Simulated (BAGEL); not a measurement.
# C3H4FP (SMILES CC(F)C#P) at HF/6-31G(d) (density fitting with qzvpp-jkfit, spherical functions)

Aim: the vertical singlet–triplet gap of C3H4FP at HF/6-31G* (density fitting with qzvpp-jkfit, spherical functions), from 2 runs. 

The results are computed with BAGEL 1.2.2.

5 further runs of the same task are left out: 1 that didn't finish, 4 set aside as unsound or not needed.

## 1. The molecule

C3H4FP has 9 atoms, charge 0, and is taken as a singlet. SMILES: `CC(F)C#P`. Geometry: relaxed at GFN2-xTB.

Bond lengths: C1–C2 1.527 Å, C2–F3 1.393 Å, C2–C4 1.447 Å, C4–P5 1.551 Å, C1–H6 1.088 Å, C1–H7 1.086 Å, C1–H8 1.088 Å, C2–H9 1.102 Å. Some angles: C1–C2–F3 108.7°, C1–C2–C4 111.5°, F3–C2–C4 110.0°, C2–C4–P5 178.3°, C1–C2–H9 110.8°, F3–C2–H9 105.2°, C4–C2–H9 110.3°, C2–C1–H6 109.8°, C2–C1–H7 109.7°, C2–C1–H8 109.7°.

## 2. A single-point energy at HF/6-31G(d) (density fitting with qzvpp-jkfit, spherical functions)

Contents of input.json:

```json
{ "bagel": [

{
  "title": "molecule",
  "basis": "6-31gs.json",
  "df_basis": "qzvpp-jkfit",
  "angstrom": "true",
  "geometry": [
    { "atom": "C", "xyz": [       0.283770,      -0.948610,      -0.346510 ] },
    { "atom": "C", "xyz": [      -0.248880,       0.175040,       0.539830 ] },
    { "atom": "F", "xyz": [      -1.609210,      -0.032900,       0.756870 ] },
    { "atom": "C", "xyz": [      -0.036070,       1.473420,      -0.062620 ] },
    { "atom": "P", "xyz": [       0.168300,       2.850620,      -0.745340 ] },
    { "atom": "H", "xyz": [       0.099170,      -1.910110,       0.127290 ] },
    { "atom": "H", "xyz": [       1.351570,      -0.819060,      -0.499260 ] },
    { "atom": "H", "xyz": [      -0.221660,      -0.926200,      -1.309620 ] },
    { "atom": "H", "xyz": [       0.213000,       0.137800,       1.539370 ] }
  ]
},

{
  "title": "hf"
},

{
  "title": "print",
  "file": "orbitals.molden",
  "orbitals": "true"
}

]}
```

The basis set 6-31G* is read from a file made from the Basis Set Exchange's data (not shown).

Started as:

```bash
$ BAGEL_NUM_THREADS=1 BAGEL input.json > input.out
```

Output:

```text
* using 1 threads per process

  ===============================================================
  ===============================================================

  *** Geometry ***

  { "atom" : "C", "xyz" : [      0.536248,     -1.792613,     -0.654809 ] },
  { "atom" : "C", "xyz" : [     -0.470315,      0.330778,      1.020131 ] },
  { "atom" : "F", "xyz" : [     -3.040966,     -0.062172,      1.430277 ] },
  { "atom" : "C", "xyz" : [     -0.068162,      2.784360,     -0.118335 ] },
  { "atom" : "P", "xyz" : [      0.318041,      5.386891,     -1.408488 ] },
  { "atom" : "H", "xyz" : [      0.187404,     -3.609585,      0.240543 ] },
  { "atom" : "H", "xyz" : [      2.554097,     -1.547799,     -0.943465 ] },
  { "atom" : "H", "xyz" : [     -0.418877,     -1.750264,     -2.474823 ] },
  { "atom" : "H", "xyz" : [      0.402512,      0.260404,      2.908988 ] },

  Number of auxiliary basis functions:      502

  Since a DF basis is specified, we compute 2- and 3-index integrals:
    o Being stored without compression. Storage requirement is 0.027 GB

  Number of basis functions:       82
  Number of electrons      :       46

    * METHOD: MOLECULE                             0.22

  *** RHF ***

  === Nuclear Repulsion ===
   195.8092941230

      * DIIS with orbital gradients will be used.

  === RHF iteration (6-31gs.json) ===
      0       -555.87649724          0.01575370           0.06
      1       -555.98737329          0.00875055           0.05
      2       -556.02577900          0.00203204           0.05
      3       -556.02801187          0.00108756           0.05
      4       -556.02862031          0.00017710           0.05
      5       -556.02864087          0.00005308           0.05
      6       -556.02864319          0.00002031           0.05
      7       -556.02864378          0.00000642           0.05
      8       -556.02864384          0.00000429           0.05
      9       -556.02864387          0.00000264           0.05
     10       -556.02864390          0.00000169           0.05
     11       -556.02864390          0.00000101           0.05
     12       -556.02864391          0.00000034           0.05
     13       -556.02864391          0.00000014           0.05
     14       -556.02864391          0.00000006           0.05
     15       -556.02864391          0.00000004           0.05
     16       -556.02864391          0.00000002           0.05
     17       -556.02864391          0.00000001           0.05
     18       -556.02864391          0.00000001           0.05
    * SCF iteration converged.

    * Permanent dipole moment:
           (   -0.710726,     0.306544,     0.036648) a.u.

    * METHOD: HF                                   1.18

    * METHOD: PRINT                                0.01

  ===============================================================
```

Run time: 1.6 s. Hardware: 1 thread of Arm Neoverse V2, shared host; peak memory 0.12 GiB.

## 3. The triplet

Contents of calc.json:

```json
{ "bagel": [

{
  "title": "molecule",
  "basis": "6-31gs.json",
  "df_basis": "qzvpp-jkfit",
  "angstrom": "true",
  "geometry": [
    { "atom": "C", "xyz": [    0.283770,   -0.948610,   -0.346510 ] },
    { "atom": "C", "xyz": [   -0.248880,    0.175040,    0.539830 ] },
    { "atom": "F", "xyz": [   -1.609210,   -0.032900,    0.756870 ] },
    { "atom": "C", "xyz": [   -0.036070,    1.473420,   -0.062620 ] },
    { "atom": "P", "xyz": [    0.168300,    2.850620,   -0.745340 ] },
    { "atom": "H", "xyz": [    0.099170,   -1.910110,    0.127290 ] },
    { "atom": "H", "xyz": [    1.351570,   -0.819060,   -0.499260 ] },
    { "atom": "H", "xyz": [   -0.221660,   -0.926200,   -1.309620 ] },
    { "atom": "H", "xyz": [    0.213000,    0.137800,    1.539370 ] }
  ]
},
{
  "title": "uhf",
  "nopen": 2
},
{
  "title": "print",
  "file": "orbitals.molden",
  "orbitals": "true"
}

]}
```

The basis set 6-31G* is read from a file made from the Basis Set Exchange's data (not shown).

Started as:

```bash
$ BAGEL_NUM_THREADS=1 BAGEL calc.json > calc.out
```

Output:

```text
* using 1 threads per process

  ===============================================================
  ===============================================================

  *** Geometry ***

  { "atom" : "C", "xyz" : [      0.536248,     -1.792613,     -0.654809 ] },
  { "atom" : "C", "xyz" : [     -0.470315,      0.330778,      1.020131 ] },
  { "atom" : "F", "xyz" : [     -3.040966,     -0.062172,      1.430277 ] },
  { "atom" : "C", "xyz" : [     -0.068162,      2.784360,     -0.118335 ] },
  { "atom" : "P", "xyz" : [      0.318041,      5.386891,     -1.408488 ] },
  { "atom" : "H", "xyz" : [      0.187404,     -3.609585,      0.240543 ] },
  { "atom" : "H", "xyz" : [      2.554097,     -1.547799,     -0.943465 ] },
  { "atom" : "H", "xyz" : [     -0.418877,     -1.750264,     -2.474823 ] },
  { "atom" : "H", "xyz" : [      0.402512,      0.260404,      2.908988 ] },

  Number of auxiliary basis functions:      502

  Since a DF basis is specified, we compute 2- and 3-index integrals:
    o Being stored without compression. Storage requirement is 0.027 GB

  Number of basis functions:       82
  Number of electrons      :       46

    * METHOD: MOLECULE                             0.22

  *** Open-shell HF ***

  === Nuclear Repulsion ===
   195.8092941230

      * DIIS with orbital gradients will be used.

  === UHF iteration (6-31gs.json) ===
      0       -555.72464992          0.03092926           0.11
      1       -555.86412100          0.01726490           0.11
      2       -555.89785759          0.00984434           0.11
      3       -555.91170688          0.00153208           0.11
      4       -555.91323778          0.00053752           0.11
      5       -555.91343397          0.00021275           0.11
      6       -555.91352584          0.00013332           0.11
      7       -555.91356262          0.00013464           0.11
      8       -555.91357993          0.00013762           0.11
      9       -555.91351933          0.00012095           0.11
[... 86 lines of this table left out ...]
     96       -555.91358180          0.00000002           0.11
     97       -555.91358180          0.00000001           0.11
     98       -555.91358180          0.00000001           0.11
     99       -555.91358180          0.00000001           0.11
    * SCF iteration converged.

    * S^2 (UHF) is 2.0241

    * Permanent dipole moment:
           (   -0.729870,     0.488753,    -0.056816) a.u.

    * METHOD: UHF                                 11.03

    * METHOD: PRINT                                0.01

  ===============================================================
```

Wall time 12 s (1 thread of Arm Neoverse V2, shared host); peak memory 0.12 GiB.

## 4. Outcome

At HF/6-31G* (density fitting with qzvpp-jkfit, spherical functions):

```
                                        quantity          value
                           singlet: total energy  -556.02864 Eh
                          singlet: dipole moment         1.97 D
                            singlet: HOMO energy      -10.02 eV
                            singlet: LUMO energy        2.10 eV
                          singlet: HOMO–LUMO gap       12.11 eV
                           triplet: total energy  -555.91358 Eh
                          triplet: dipole moment         2.24 D
                                   triplet: ⟨S²⟩          2.024
vertical energy of the triplet above the singlet       3.131 eV
```

**Reading.** At this shape the triplet lies 3.13 eV (302 kJ/mol) above the singlet.
